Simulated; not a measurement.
```xyz
12

C    -0.288   -0.803    1.678
C    -0.168    0.266    0.632
O     0.957    0.076   -0.224
C     0.293   -0.045   -1.466
S     0.831    1.084   -2.748
S    -1.370    0.196   -0.751
H    -1.188   -0.646    2.277
H    -0.339   -1.790    1.217
H     0.579   -0.763    2.342
H    -0.139    1.262    1.085
H     0.434   -1.039   -1.901
H     0.398    2.202   -2.142
```

The species carries charge 0 and has multiplicity 1.

List the r2SCAN/def2-TZVPP orbital energies in eV (the Gaussian-basis code of the program). (Best estimate.)

The calculation gave: Occupied: -2409.33, -2409.32, -516.56, -276.38, -275.72, -273.25, -213.76, -213.74, -157.86, -157.84, -157.76, -157.75, -157.61, -157.57, -28.49, -20.86, -20.51, -18.82, -16.90, -14.38, -13.18, -12.39, -12.17, -11.04, -10.46, -10.14, -9.85, -8.52, -7.78, -7.27, -6.33, -5.85. Lowest empty: -1.57, -0.26, 0.34, 1.12, 1.56, 2.04, 2.56, 3.04.
